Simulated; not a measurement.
The input, for the program:

```yaml
crystal:
  periodic: [false, false, false]
  atoms:
    - {symbol: Mo, position_ang: [0.000000, 0.000000, 0.000000]}
    - {symbol: C, position_ang: [0.000000, 0.000000, 1.636200]}
basis:
  gaussian: {orbitals: def2-mTZVP}
total_charge: 1
magnetization: {spin_polarized: false, initial_magnetization: 1}
hamiltonian: {pseudopotentials: {relativity: scalar}}
correlation: {method: mp2, electrons: valence}
scf: {lower_state_search: full}
```

```sh
$ dft run in.yaml --threads 1 --pin off --events-out ev --progress --plain --max-ram 2393MiB
```

Log:

```
553 factors; integrals over basis functions are off by at most 4.4e-4 eV
mean field evaluation 1: about -2849.2517 eV, gradient 5.8e1 eV
mean field evaluation 2: about -2849.2752 eV, gradient 5.8e1 eV
mean field evaluation 4: about -2854.9420 eV, gradient 2.7e1 eV
mean field evaluation 8: about -2856.6343 eV, gradient 5.4e-1 eV
mean field evaluation 16: about -2856.6393 eV, gradient 1.7e-6 eV
mean field evaluation 32: about -2852.0525 eV, gradient 1.0e-1 eV
mean field evaluation 64: about -2855.3589 eV, gradient 1.8e-6 eV
mean field evaluation 96: about -2854.8483 eV, gradient 1.7e-2 eV
mean field evaluation 128: about -2850.5557 eV, gradient 1.5e0 eV
mean field evaluation 160: about -2854.9246 eV, gradient 2.7e1 eV
mean field evaluation 192: about -2856.0580 eV, gradient 9.6e0 eV
mean field evaluation 224: about -2856.6009 eV, gradient 1.2e0 eV
mean field evaluation 256: about -2851.6857 eV, gradient 1.1e0 eV
mean field evaluation 288: about -2853.3577 eV, gradient 1.2e1 eV
mean field -2856.63927736 eV, -104.9795571433 hartree, gradient 1.7e-6 eV, S^2 0.750000; 16 other end points of the search recorded, 0 dependent functions left out
mean field evaluation 320: about -2857.3186 eV, gradient 1.9e-4 eV
unrestricted determinant -2857.47529834 eV, -105.0102803476 hartree, S^2 2.6161
1 core orbitals not correlated: weight in the atoms' cores, before any rotation towards them, 1.000 or more for the frozen orbitals, at most 0.000 for the correlated occupied ones
reference -2856.63927736 eV, -104.9795571433 hartree; 9, 8 occupied and 42, 43 virtual orbitals, 553 factors
second order -10.93636926 eV of doubles, -0.01768681 eV of singles
Total energy: -2867.59333343 eV, -105.3821112789 hartree
Relativity: scalar
```

Ran on 1 thread of Arm Neoverse V2, shared host: 3.2 s wall, 0.05 GiB peak host memory.
